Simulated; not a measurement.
C₅H₁₂N, a doped cluster cut from the lattice of diamond (N on a surface site): single points at one geometry.

```yaml
crystal:
  periodic: [false, false, false]
  atoms:
    - {symbol: C, position_ang: [-0.452180, -0.406863, 1.280587]}
    - {symbol: C, position_ang: [1.320978, -0.473854, -0.634647]}
    - {symbol: C, position_ang: [-0.784755, 1.889568, 0.204318]}
    - {symbol: C, position_ang: [-1.411735, 0.596841, 0.595057]}
    - {symbol: N, position_ang: [0.564047, -0.084067, -1.820939]}
    - {symbol: C, position_ang: [0.441933, -1.239178, 0.357640]}
    - {symbol: H, position_ang: [-1.051965, -1.108999, 1.887176]}
    - {symbol: H, position_ang: [0.181537, 0.144988, 2.000201]}
    - {symbol: H, position_ang: [2.215146, -1.094786, -0.866034]}
    - {symbol: H, position_ang: [1.702205, 0.444713, -0.151831]}
    - {symbol: H, position_ang: [-0.455985, 2.061775, -0.822090]}
    - {symbol: H, position_ang: [-0.538117, 2.631287, 0.972038]}
    - {symbol: H, position_ang: [-1.859224, 0.111920, -0.289500]}
    - {symbol: H, position_ang: [-2.235846, 0.795560, 1.306917]}
    - {symbol: H, position_ang: [0.302180, -0.919745, -2.346207]}
    - {symbol: H, position_ang: [1.150824, 0.466482, -2.448129]}
    - {symbol: H, position_ang: [-0.182851, -1.950513, -0.217043]}
    - {symbol: H, position_ang: [1.093788, -1.865127, 0.992485]}
basis:
  gaussian: {orbitals: def2-TZVP, initial_orbitals: start.molden}
magnetization: {spin_polarized: true, initial_magnetization: 1}
correlation: {method: mp2}
scf: {omitted_lower_state_checks: [starts]}
output: {orbitals: {seedname: orbitals}}
```

The file start.molden holds the orbitals of an earlier run on this structure, at another level or in another basis.

```sh
$ dft run in.yaml --threads 4 --pin off --events-out ev --progress --plain --max-ram 8704MiB
```

It prints (some lines left out):

```
Functional definition: HF
1797 factors; integrals over basis functions are off by at most 1.2e-3 eV
mean field evaluation 1: about -6823.9685 eV, gradient 1.9e1 eV
mean field evaluation 2: about -6824.7877 eV, gradient 7.6e-1 eV
mean field evaluation 4: about -6824.7903 eV, gradient 1.1e-1 eV
mean field evaluation 8: about -6824.7903 eV, gradient 2.4e-6 eV
mean field -6824.79029625 eV, -250.8064173783 hartree, gradient 2.4e-6 eV, S^2 0.763912; 0 other end points of the search recorded, 0 dependent functions left out
6 core orbitals not correlated: weight in the atoms' cores, before any rotation towards them, 1.000 or more for the frozen orbitals, at most 0.000 for the correlated occupied ones
reference -6824.79029625 eV, -250.8064173783 hartree; 19, 18 occupied and 233, 234 virtual orbitals, 1797 factors
second order -28.05443691 eV of doubles, -0.00000000 eV of singles
Total energy: -6852.84473317 eV, -251.8373989189 hartree
Checks for a lower state left out: starts
```

It took 4.4 s on 4 threads of Intel Xeon 6975P-C on a shared host, peak host memory 0.84 GiB.

As the first input, with `gaussian: {orbitals: def2-TZVPD, initial_orbitals: start.molden}`, `hamiltonian: {xc: pbe0, dispersion: d4}` and without the key `correlation` (abridged; 7 s):

```
Functional definition: PBE0
mean field -6863.23671667 eV, -252.2192972685 hartree, gradient 2.1e-5 eV, S^2 0.755173
Total energy: -6863.55319868 eV, -252.2309277679 hartree
Checks for a lower state left out: starts
```

The first input with `gaussian: {orbitals: def2-SVP, initial_orbitals: start.molden}`, `hamiltonian: {xc: {text: "exchange = 0.85*pbe_x + 0.15*exact_x\ncorrelation = pbe_c"}}` and without the key `correlation` (abridged; 2.3 s):

```
Functional definition: unnamed
mean field -6855.28033240 eV, -251.9269055398 hartree, gradient 1.9e-5 eV, S^2 0.754193
Total energy: -6855.28036427 eV, -251.9269067108 hartree
Checks for a lower state left out: starts
```

First input, but with `gaussian: {orbitals: def2-SVP, initial_orbitals: start.molden}`, `hamiltonian: {xc: {text: "exchange = 0.60*pbe_x + 0.40*exact_x\ncorrelation = pbe_c"}}` and without the key `correlation` (abridged; 2.3 s):

```
Functional definition: unnamed
mean field -6856.73050524 eV, -251.9801984086 hartree, gradient 1.8e-5 eV, S^2 0.755527
Total energy: -6856.73052895 eV, -251.9801992801 hartree
Checks for a lower state left out: starts
```

Geometry: r2SCAN-D4/def2-SVP.

Correlated methods freeze 6 core orbitals.
